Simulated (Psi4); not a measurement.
# C2H5NS (SMILES [H]/N=C(/C)S) at DSD-PBEP86/cc-pVDZ (density fitting for correlation)

What is the vertical ionisation energy of C2H5NS at DSD-PBEP86/cc-pVDZ (density fitting for correlation)? 

The calculation is run with Psi4 1.11.

2 further runs of the same task are left out: 2 set aside as unsound or not needed.

## (1) The structure to begin with

The species is C2H5NS (9 atoms), meant as a singlet with charge 0. As SMILES, `[H]/N=C(/C)S`. The coordinates come from a PBE0-D4/def2-TZVP relaxation. This is one conformer, not always the lowest.

Bond lengths: C1–C2 1.494 Å, C2–N3 1.262 Å, C2–S4 1.781 Å, C1–H5 1.093 Å, C1–H6 1.093 Å, C1–H7 1.089 Å, N3–H8 1.019 Å, S4–H9 1.342 Å. Some angles: C1–C2–N3 121.1°, C1–C2–S4 116.7°, N3–C2–S4 122.2°, C2–C1–H5 110.6°, C2–C1–H6 110.6°, C2–C1–H7 108.9°, C2–N3–H8 112.9°, C2–S4–H9 97.8°, H5–C1–H6 107.8°, H5–C1–H7 109.5°.

## (2) A single-point energy at DSD-PBEP86/cc-pVDZ (density fitting for correlation)

input.inp reads:

```
memory 1600 mb

molecule mol {
  0 1
  C
  C 1 1.494251
  N 2 1.262044 1 121.07247
  S 2 1.780596 3 122.24244 1 -179.99166
  H 1 1.092752 2 110.60105 3 -120.44911
  H 1 1.092818 5 107.76417 2 120.99201
  H 1 1.088853 5 109.48811 6 118.99761
  H 3 1.018853 2 112.93399 1 -179.99152
  H 4 1.341658 2 97.75371 3 -179.95637
  symmetry c1
  no_reorient
  no_com
}

set globals {
  puream true
  e_convergence 1e-09
  d_convergence 1e-08
  scf_type pk
  dft_radial_points 99
  dft_spherical_points 590
  num_frozen_docc 8
}

energy("dsd-pbep86/cc-pVDZ")
```

Started as:

```console
psi4 -i input.inp -o input.out -n 1
```

input.out:

```text
[...]
  Running in c1 symmetry.
[...]
  Nuclear repulsion =  154.765714573151485
[...]
  Multiplicity = 1
[...]
  Nalpha       = 20
  Nbeta        = 20
[...]
    Number of basis functions: 85
[...]
   @RKS iter   1:  -531.08207115717641   -3.56267e-01   6.31198e-03 DIIS/ADIIS
[...]
   @RKS iter  12:  -531.24161397529815   -8.07177e-12   7.04225e-09 DIIS
[...]
    Orbital Energies [Eh]
    ---------------------
    Doubly Occupied:
       1A    -90.891651     2A    -15.121370     3A    -10.952189
       4A    -10.876325     5A     -8.624474     6A     -6.400206
       7A     -6.397816     8A     -6.394275     9A     -1.130278
      10A     -0.947572    11A     -0.893227    12A     -0.693458
      13A     -0.605497    14A     -0.553540    15A     -0.549754
      16A     -0.514455    17A     -0.443259    18A     -0.428851
      19A     -0.367394    20A     -0.330865
[...]
  @RKS Final Energy:  -531.24161397529815
   => Energetics <=
    Nuclear Repulsion Energy =            154.7657145731514845
    One-Electron Energy =               -1036.6111467450750752
    Two-Electron Energy =                 363.4857875178938684
    DFT Exchange-Correlation Energy =     -12.8819693212684676
    Empirical Dispersion Energy =           0.0000000000000000
    VV10 Nonlocal Energy =                  0.0000000000000000
    Total Energy =                       -531.2416139752981508
[...]
 Multipole Moments:
 ------------------------------------------------------------------------------------
     Multipole            Electronic (a.u.)      Nuclear  (a.u.)        Total (a.u.)
 ------------------------------------------------------------------------------------
 L = 1.  Multiply by 2.5417464519 to convert [e a0] to [Debye]
 Dipole X            :          0.0011174           -0.0016026           -0.0004853
 Dipole Y            :          1.6199943           -0.9602846            0.6597097
 Dipole Z            :          4.2525432           -4.7493867           -0.4968434
 Magnitude           :                                                    0.8258756
[...]
```

Run time: 22 s. Hardware: 1 thread of Intel Xeon Platinum 8488C (Sapphire Rapids), shared host; peak memory 1 GiB.

## (3) The doublet cation at the same level

input.in reads:

```
memory 1600 MB

molecule mol {
  1 2
  C
  C 1 R2
  N 2 R3 1 A3
  S 2 R4 3 A4 1 D4
  H 1 R5 2 A5 3 D5
  H 1 R6 5 A6 2 D6
  H 1 R7 5 A7 6 D7
  H 3 R8 2 A8 1 D8
  H 4 R9 2 A9 3 D9

  R2 = 1.494251
  R3 = 1.262044
  A3 = 121.07247
  R4 = 1.780596
  A4 = 122.24244
  D4 = -179.99166
  R5 = 1.092752
  A5 = 110.60105
  D5 = -120.44911
  R6 = 1.092818
  A6 = 107.76417
  D6 = 120.99201
  R7 = 1.088853
  A7 = 109.48811
  D7 = 118.99761
  R8 = 1.018853
  A8 = 112.93399
  D8 = -179.99152
  R9 = 1.341658
  A9 = 97.75371
  D9 = -179.95637
  symmetry c1
  no_reorient
  no_com
}

set {
  basis cc-pVDZ
  reference uks
  puream true
  e_convergence 1e-09
  d_convergence 1e-08
  scf_type pk
  dft_radial_points 99
  dft_spherical_points 590
  num_frozen_docc 8
  maxiter 200
}

E, wfn = energy('dsd-pbep86', return_wfn=True)
```

Started as:

```console
psi4 -n 1 input.in input.out
```

input.out:

```text
[...]
  Running in c1 symmetry.
[...]
  Nuclear repulsion =  154.765714573151485
[...]
  Multiplicity = 2
[...]
  Nalpha       = 20
  Nbeta        = 19
[...]
    Number of basis functions: 85
[...]
   @UKS iter   1:  -530.72715711673743   -1.35318e-03   6.36253e-03 DIIS/ADIIS
[...]
   @UKS iter  18:  -530.90797058397550   -1.70530e-12   3.39970e-09 DIIS
[...]
   @S^2 Observed:                8.597984269E-01
[...]
    Orbital Energies [Eh]
    ---------------------
    Alpha Occupied:
       1A    -91.221350     2A    -15.394837     3A    -11.191896
       4A    -11.064662     5A     -8.951261     6A     -6.734301
       7A     -6.723123     8A     -6.720393     9A     -1.400917
      10A     -1.237951    11A     -1.117216    12A     -0.929411
      13A     -0.868405    14A     -0.794731    15A     -0.767397
      16A     -0.731672    17A     -0.688191    18A     -0.682907
      19A     -0.652883    20A     -0.622144
    Alpha Virtual:
      21A     -0.144603    22A     -0.141449    23A     -0.084963
      24A     -0.006834    25A      0.002921    26A      0.043159
[...]
  @UKS Final Energy:  -530.90797058397550
   => Energetics <=
    Nuclear Repulsion Energy =            154.7657145731514845
    One-Electron Energy =               -1026.1900869456194414
    Two-Electron Energy =                 353.3019324093582441
    DFT Exchange-Correlation Energy =     -12.7855306208657229
    Empirical Dispersion Energy =           0.0000000000000000
    VV10 Nonlocal Energy =                  0.0000000000000000
    Total Energy =                       -530.9079705839753842
[...]
 Multipole Moments:
 ------------------------------------------------------------------------------------
     Multipole            Electronic (a.u.)      Nuclear  (a.u.)        Total (a.u.)
 ------------------------------------------------------------------------------------
 L = 1.  Multiply by 2.5417464519 to convert [e a0] to [Debye]
 Dipole X            :          0.0011380           -0.0016026           -0.0004646
 Dipole Y            :          2.1409034           -0.9602846            1.1806188
 Dipole Z            :          4.7793917           -4.7493867            0.0300050
 Magnitude           :                                                    1.1810002
[...]
```

Wall time 39 s (1 thread of Intel Xeon Platinum 8488C (Sapphire Rapids), shared host); peak memory 1 GiB.

## (4) Summary of results

At DSD-PBEP86/cc-pVDZ (density fitting for correlation), 8 core orbitals frozen:

| quantity | value |
| --- | --- |
| singlet C2H5NS: total energy | -531.54825 Eh |
| singlet C2H5NS: HOMO energy (SCF part's orbitals) | -9.00 eV |
| singlet C2H5NS: LUMO energy (SCF part's orbitals) | 2.51 eV |
| singlet C2H5NS: HOMO–LUMO gap (SCF part's orbitals) | 11.51 eV |
| doublet cation: total energy | -531.19495 Eh |
| doublet cation: HOMO energy (SCF part's orbitals) (highest over α and β) | -16.49 eV |
| doublet cation: LUMO energy (SCF part's orbitals) (lowest over α and β) | -9.20 eV |
| doublet cation: ⟨S²⟩ | 0.860 |
| vertical ionisation energy (to the doublet cation) | 9.614 eV |

What this shows: Removing an electron at fixed nuclei costs 9.61 eV (928 kJ/mol). −ε(HOMO) before ionisation, 9.00 eV, is 0.61 eV below this ionisation energy. ⟨S²⟩ (doublet cation) is 0.86 where a pure doublet has 0.75: the reference is spin-contaminated.
